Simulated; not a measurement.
System: 2H WS2. Method: PBE-D3(BJ) (plane waves, PAW).

### Question
Give the computed interlayer binding energy, layer repeat distance and gap between the layers.

### Answer

- interlayer binding energy: 34.9 meV/Å²
- layer repeat distance: 6.071 Å
- gap between the layers: 2.921 Å

Spin–orbit coupling is not included.

Computed values are for the static lattice.

Cost on a shared machine: about 110 core-seconds (a rough figure).

The program is a code for electronic structure.
